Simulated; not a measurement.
Debugging a rigid scan of one bond angle of C2H2ClN, SMILES N=C=CCl (Python API).

Script `c2h2cln.py`:
```python
"""Bending curve of C2H2ClN."""

import logging
import sys

import dft as az
from ase import Atoms

logging.basicConfig(stream=sys.stdout, format="%(levelname)s:%(name)s:%(message)s")
log = logging.getLogger("calc")
log.setLevel(logging.INFO)

FUNCTIONAL = "pbe"
FMAX = 0.02

atoms = Atoms(["N", "C", "C", "Cl", "H", "H"], positions=[
    (0.5848, 0.7015, -1.3277),
    (0.2463, 0.3168, -0.2869),
    (-0.0892, -0.1394, 0.8689),
    (-1.0834, -1.4264, 0.9924),
    (0.0534, 0.2389, -2.1121),
    (0.3302, 0.2446, 1.8193),
])

# start the scan from a relaxed geometry
first = az.Crystal.molecule_from_ase(atoms).calculation()
first = first.functional(FUNCTIONAL)
first = first.relax(force_tolerance=FMAX, max_steps=30)
atoms.positions = first.run(threads=1).report["positions_ang"]

rows = []
for angle in [90, 100, 110, 120, 135, 150, 165, 179]:
    bent = atoms.copy()
    bent.set_angle(1, 0, 4, angle, indices=[4])
    calc = az.Crystal.molecule_from_ase(bent).calculation()
    calc = calc.functional(FUNCTIONAL)
    rows.append((angle, calc.run(threads=1).report["free_energy_ev"]))
floor = min(e for _, e in rows)
for angle, e in rows:
    log.info(f"angle C1-N0-H4 = {angle:3d} deg   {1000 * (e - floor):9.1f} meV")
```

```console
$ python c2h2cln.py
Traceback (most recent call last):
  File "c2h2cln.py", line 29, in <module>
    atoms.positions = first.run(threads=1).report["positions_ang"]
                      ~~~~~~~~~^^^^^^^^^^^
  ...
dft.RefusalError: crystal.periodic: [false, false, false] — plane waves serve no molecule in free space; run it in a periodic box (the manual's SCF settings, § Molecules in a box). Leave crystal.periodic out and type crystal.lattice, kpoints, scf.occupations.method, an open shell's moments and, for an ion, output.charged_corrections. Or set basis.gaussian
$ echo $?
1
```
(Library frames cut from the traceback.)

Why does it end like this?

The fault: no basis is stated. The correction:

```diff
--- before
+++ after
@@ -12,2 +12,3 @@
 
+BASIS_SET = "6-31G*"
 FUNCTIONAL = "pbe"
@@ -26,4 +27,5 @@
 first = az.Crystal.molecule_from_ase(atoms).calculation()
+first = first.basis(gaussian=BASIS_SET)
 first = first.functional(FUNCTIONAL)
-first = first.relax(force_tolerance=FMAX, max_steps=30)
+first = first.relax(force_tolerance=FMAX, max_steps=80)
 atoms.positions = first.run(threads=1).report["positions_ang"]
@@ -35,2 +37,3 @@
     calc = az.Crystal.molecule_from_ase(bent).calculation()
+    calc = calc.basis(gaussian=BASIS_SET)
     calc = calc.functional(FUNCTIONAL)
```

After the fix:

```console
$ python c2h2cln.py
INFO:calc:angle C1-N0-H4 =  90 deg       404.9 meV
INFO:calc:angle C1-N0-H4 = 100 deg       130.9 meV
INFO:calc:angle C1-N0-H4 = 110 deg         3.1 meV
INFO:calc:angle C1-N0-H4 = 120 deg         0.0 meV
INFO:calc:angle C1-N0-H4 = 135 deg       167.1 meV
INFO:calc:angle C1-N0-H4 = 150 deg       440.4 meV
INFO:calc:angle C1-N0-H4 = 165 deg       694.8 meV
INFO:calc:angle C1-N0-H4 = 179 deg       811.7 meV
```

The scan is rigid, and the energies are electronic, in a modest basis. The zero is the lowest point of the grid, which needn't be the minimum. Hardware and time: 34 s on 1 thread of Arm Neoverse V2, with other jobs on the host, peak memory 0.2 GiB.
